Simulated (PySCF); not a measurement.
Predicted microwave data (PySCF, PBE0-D3(BJ)/def2-SVP geometry optimisation, gas phase) for one isomer of C4H12N2:

- Rotational constants: A = 5811, B = 2169, C = 1907 MHz
- Dipole components: |μa| = 0.17 D, |μb| = 0.09 D, |μc| = 0.07 D
- Inertial defect: -54.88 u·Å²
- κ: -0.87

Question: Which candidate fits, each taken in the one conformer that was computed?
A. `[CH3:1][CH2:2][C@H:3]([NH2:4])[CH2:5][NH2:6]` with C1–C2–C3–N4 -55°, C2–C3–N4–H -46° and 70°, C2–C3–C5–N6 72°, C3–C5–N6–H 77° and -167°
B. `[CH3:1][N:2]([CH3:3])[CH2:4][CH2:5][NH2:6]` with C1–N2–C4–C5 -159°, N2–C4–C5–N6 56°, C4–C5–N6–H 66° and -47°
C. `[CH3:1][NH:2][CH2:3][CH2:4][CH2:5][NH2:6]` with C1–N2–C3–C4 71°, N2–C3–C4–C5 67°, C3–C4–C5–N6 -64°, C4–C5–N6–H 177° and -65° (N-methyl-1,3-propanediamine)

Answer: A. It is CC[C@H](N)CN, an asymmetric top, point group C1. The candidates at the same level (rigid rotor, commonest isotopes):

```csv
SMILES,A (MHz),B (MHz),C (MHz),μa (D),μb (D),μc (D),Δ (u·Å²),point group,rotor
CNCCCN,5219,2341,1921,2.20,0.51,1.34,-49.68,C1,asymmetric top
CN(C)CCN,5762,2168,1988,1.51,0.76,0.54,-66.59,C1,near-prolate asymmetric top
CC[C@H](N)CN,5811,2169,1907,0.17,0.09,0.07,-54.88,C1,asymmetric top
```

`CN(C)CCN` has C 4 % too high; `CNCCCN` has A 10 % too low. No structure here is proved a minimum.

Timing: 3 timed runs behind this (PBE0-D3(BJ)/def2-SVP geometry optimisation; inputs of 18 atoms) took 32 to 36 s of wall time each, on one thread (processor not recorded).
